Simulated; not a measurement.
Input for the program: R-wB97M-V/def2-TZVPPD on F2H2 (a complex), monomers drawn apart or pushed together. Files ending in .json are basis or fitting sets from the Basis Set Exchange.

Input:
```yaml
crystal:
  periodic: [false, false, false]
  atoms:
    - {symbol: F, position_ang: [-0.00194010, -0.04565024, 0.24123662]}
    - {symbol: H, position_ang: [-0.53058077, -0.70195368, -0.14684528]}
    - {symbol: F, position_ang: [-0.17069192, -0.40232173, 3.65564657]}
    - {symbol: H, position_ang: [-0.02553045, -0.18051876, 2.76229346]}
basis:
  gaussian:
    orbitals: def2-TZVPPD.json
hamiltonian:
  xc: {name: wB97M-V}
scf: {lower_state_search: off}
```

The head of its log:

```
WARN dft: RAYON_NUM_THREADS=2 ignored (pool sized by the plan → 2); use --threads N
Functional definition: wB97M-V
these checks for a lower state are left out or cut short: stability, starts, cluster_reference, orbital_swaps, neighbouring_geometries, increment
integrals: 0.03 GiB planned
512 factors; their error is unknown
integrals: 0.06 GiB planned
156 factors; integrals over basis functions are off by at most 3.2e-5 eV
mean field: 0.33 GiB planned
mean field evaluation 1: about -5465.1638 eV, gradient 4.1e1 eV
mean field evaluation 2: about -5464.9990 eV, gradient 4.7e1 eV
```

Problem. What total energy does the run end on?

Solution. -200.9311 hartree.
